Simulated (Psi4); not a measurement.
# TPSSh/cc-pVTZ run of C2F2 (SMILES FC#CF)

What is the vertical singlet–triplet gap of C2F2 at TPSSh/cc-pVTZ? 

The calculation is run with Psi4 1.11.

### Step 1. The molecule

C2F2 has 4 atoms, charge 0, and is taken as a singlet. As SMILES, `FC#CF`. The coordinates come from a PBE0-D4/def2-TZVP relaxation.

Bond lengths: F1–C2 1.277 Å, C2–C3 1.184 Å, C3–F4 1.277 Å. Angles: F1–C2–C3 180.0°, C2–C3–F4 180.0°.

### Step 2. A single-point energy at TPSSh/cc-pVTZ

input.json

```json
{
 "schema_name": "qcschema_input",
 "schema_version": 1,
 "molecule": {
  "schema_name": "qcschema_molecule",
  "schema_version": 2,
  "symbols": ["F", "C", "C", "F"],
  "geometry": [-0.25775864, 0.24188494, 3.50128456, -0.06368377, 0.05706973, 1.10208828, 0.11602918, -0.11413946, -1.12136348, 0.31010406, -0.29895467, -3.52055977],
  "molecular_charge": 0,
  "molecular_multiplicity": 1,
  "fix_symmetry": "c1",
  "fix_com": true,
  "fix_orientation": true
 },
 "driver": "energy",
 "model": {
  "method": "tpssh",
  "basis": "cc-pVTZ"
 },
 "keywords": {
  "puream": true,
  "e_convergence": 1e-09,
  "d_convergence": 1e-08,
  "scf_type": "pk",
  "dft_radial_points": 99,
  "dft_spherical_points": 590,
  "scf_properties": ["DIPOLE", "LOWDIN_CHARGES", "WIBERG_LOWDIN_INDICES"]
 }
}
```

The run is started by

```sh
$ psi4 --qcschema input.json -n 1 --memory 1600MB
```

stdout:

```text
[...]
  Running in c1 symmetry.
[...]
  Nuclear repulsion =   95.510997052494560
[...]
  Multiplicity = 1
[...]
  Nalpha       = 15
  Nbeta        = 15
[...]
    Number of basis functions: 120
[...]
   @RKS iter   1:  -275.70027817352656   -8.89577e-02   4.90353e-03 DIIS/ADIIS
[...]
   @RKS iter   9:  -275.84861012930293   -4.43379e-12   1.27244e-09 DIIS
[...]
    Orbital Energies [Eh]
    ---------------------
    Doubly Occupied:
       1A    -24.678940     2A    -24.678940     3A    -10.207976
       4A    -10.205380     5A     -1.274460     6A     -1.273179
       7A     -0.766196     8A     -0.623688     9A     -0.591832
      10A     -0.506492    11A     -0.506492    12A     -0.484423
      13A     -0.484423    14A     -0.270228    15A     -0.270228
[...]
  @RKS Final Energy:  -275.84861012930293
   => Energetics <=
    Nuclear Repulsion Energy =             95.5109970524945595
    One-Electron Energy =                -569.4518118063124348
    Two-Electron Energy =                 226.7772429781557264
    DFT Exchange-Correlation Energy =     -28.6850383536407563
    Empirical Dispersion Energy =           0.0000000000000000
    VV10 Nonlocal Energy =                  0.0000000000000000
    Total Energy =                       -275.8486101293029265
[...]
 Multipole Moments:
 ------------------------------------------------------------------------------------
     Multipole            Electronic (a.u.)      Nuclear  (a.u.)        Total (a.u.)
 ------------------------------------------------------------------------------------
 L = 1.  Multiply by 2.5417464519 to convert [e a0] to [Debye]
 Dipole X            :         -0.7851812            0.7851812            0.0000000
 Dipole Y            :          0.8560459           -0.8560460           -0.0000000
 Dipole Z            :          0.2891279           -0.2891281           -0.0000002
 Magnitude           :                                                    0.0000002
[...]
```

The result, in JSON:

```text
{
 "driver": "energy",
 "model": {
  "method": "tpssh",
  "basis": "cc-pVTZ"
 },
 "success": true,
 "return_result": -275.8486101293029,
 "properties": {
  "calcinfo_nbasis": 120,
  "calcinfo_nmo": 120,
  "calcinfo_nalpha": 15,
  "calcinfo_nbeta": 15,
  "calcinfo_natom": 4,
  "nuclear_repulsion_energy": 95.51099705249456,
  "return_energy": -275.8486101293029,
  "scf_one_electron_energy": -569.4518118063124,
  "scf_two_electron_energy": 226.77724297815573,
  "scf_xc_energy": -28.685038353640756,
  "scf_dipole_moment": [1.5413088028104482e-08, -1.4600255338059753e-08, -1.8973482029949196e-07],
  "scf_total_energy": -275.8486101293029,
  "scf_iterations": 9
 }
}
```

Wall time 24 s (1 thread of Intel Xeon Platinum 8488C (Sapphire Rapids), shared host); peak memory 0.74 GiB.

### Step 3. The triplet

calc.in

```
memory 1600 MB

molecule system {
  0 3
  F     -0.136400     0.128000     1.852800
  C     -0.033700     0.030200     0.583200
  C      0.061400    -0.060400    -0.593400
  F      0.164100    -0.158200    -1.863000
  symmetry c1
  no_reorient
  no_com
}

set globals {
  basis                cc-pVTZ
  reference            uks
  puream               true
  e_convergence        1e-09
  d_convergence        1e-08
  scf_type             pk
  dft_radial_points    99
  dft_spherical_points 590
  maxiter              200
}

result, w = energy('tpssh', return_wfn=True)
oeprop(w, 'WIBERG_LOWDIN_INDICES', 'DIPOLE', 'MULLIKEN_CHARGES')
```

The run is started by

```sh
$ psi4 calc.in calc.out -n 1
```

calc.out:

```text
[...]
  Running in c1 symmetry.
[...]
  Nuclear repulsion =   95.510996951943412
[...]
  Multiplicity = 3
[...]
  Nalpha       = 16
  Nbeta        = 14
[...]
    Number of basis functions: 120
[...]
   @UKS iter   1:  -275.44778074995503    1.63540e-01   5.03173e-03 ADIIS/DIIS
[...]
   @UKS iter  11:  -275.62205575113887   -2.10321e-12   1.65981e-09 DIIS
[...]
   @S^2 Observed:                2.004120610E+00
[...]
    Orbital Energies [Eh]
    ---------------------
    Alpha Occupied:
       1A    -24.673641     2A    -24.673641     3A    -10.240452
       4A    -10.237832     5A     -1.279688     6A     -1.278088
       7A     -0.830448     8A     -0.636917     9A     -0.606590
      10A     -0.533402    11A     -0.514637    12A     -0.498628
      13A     -0.485337    14A     -0.331939    15A     -0.301431
      16A     -0.053545
    Alpha Virtual:
      17A      0.010308    18A      0.037746    19A      0.042462
      20A      0.228237    21A      0.243616    22A      0.258289
      23A      0.309831    24A      0.345135    25A      0.356256
[...]
  @UKS Final Energy:  -275.62205575113887
   => Energetics <=
    Nuclear Repulsion Energy =             95.5109969519434117
    One-Electron Energy =                -568.9758082346670562
    Two-Electron Energy =                 226.5524583178817863
    DFT Exchange-Correlation Energy =     -28.7097027862970045
    Empirical Dispersion Energy =           0.0000000000000000
    VV10 Nonlocal Energy =                  0.0000000000000000
    Total Energy =                       -275.6220557511388733
[...]
 Multipole Moments:
 ------------------------------------------------------------------------------------
     Multipole            Electronic (a.u.)      Nuclear  (a.u.)        Total (a.u.)
 ------------------------------------------------------------------------------------
 L = 1.  Multiply by 2.5417464519 to convert [e a0] to [Debye]
 Dipole X            :         -0.7851812            0.7851812           -0.0000000
 Dipole Y            :          0.8560459           -0.8560459            0.0000000
 Dipole Z            :          0.2891281           -0.2891281            0.0000000
 Magnitude           :                                                    0.0000000
[...]
  Mulliken Charges: (a.u.)
   Center  Symbol    Alpha    Beta     Spin     Total
       1     F     4.54419  4.41638  0.12781  0.03943
       2     C     3.45581  2.58362  0.87219 -0.03943
       3     C     3.45581  2.58362  0.87219 -0.03943
       4     F     4.54419  4.41638  0.12781  0.03943
   Total alpha = 16.00000, Total beta = 14.00000, Total charge = -0.00000
  Wiberg Bond Indices using Orthogonal Lowdin Orbitals:
  Total Bond Index:
  Irrep: 1 Size: 4 x 4
[...]
```

Wall time 41 s (1 thread of Intel Xeon Platinum 8488C (Sapphire Rapids), shared host); peak memory 0.74 GiB.

### Step 4. What came out

Level: TPSSh/cc-pVTZ.

| quantity | value |
| --- | --- |
| singlet: total energy | -275.84861 Eh |
| singlet: dipole moment | 0.00 D |
| singlet: HOMO energy | -7.35 eV |
| singlet: LUMO energy | 0.51 eV |
| singlet: HOMO–LUMO gap | 7.86 eV |
| triplet: total energy | -275.62206 Eh |
| triplet: dipole moment | 0.00 D |
| triplet: HOMO energy (highest over α and β) | -1.46 eV |
| triplet: ⟨S²⟩ | 2.004 |
| vertical energy of the triplet above the singlet | 6.165 eV |

At this shape the triplet lies 6.16 eV (595 kJ/mol) above the singlet.
